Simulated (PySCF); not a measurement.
CHF3, SMILES `FC(F)F`, neutral singlet in the gas phase. 

Cartesian coordinates (Å):
```xyz
5

F      1.2563     0.1573    -0.4639
C      0.0242     0.0323     0.0482
F     -0.6539     1.1622    -0.1958
F     -0.5953    -0.9784    -0.5767
H      0.0752    -0.1574     1.1206
```
Charge 0, spin multiplicity 1.

All levels are single points at this geometry (B3LYP-D3(BJ)/def2-TZVP); Pople sets use spherical d functions. Orbital energies aren't observables, and empty levels follow the basis.

BP86/6-31G* in PySCF gives HOMO (eV) = -8.99.

**Question.** Estimate the HOMO (eV) from each of these levels: B3LYP-D3(BJ)/def2-TZVP in PySCF; B3LYP/6-311+G** in PySCF; PBE/6-31G* in PySCF; HF/6-31G* in PySCF; HF/STO-3G in PySCF.

**Answer.** 
| level | HOMO (eV) |
|---|---|
| B3LYP-D3(BJ)/def2-TZVP in PySCF | -11.16 |
| B3LYP/6-311+G** in PySCF | -11.33 |
| PBE/6-31G* in PySCF | -8.84 |
| HF/6-31G* in PySCF | -16.08 |
| HF/STO-3G in PySCF | -11.82 |
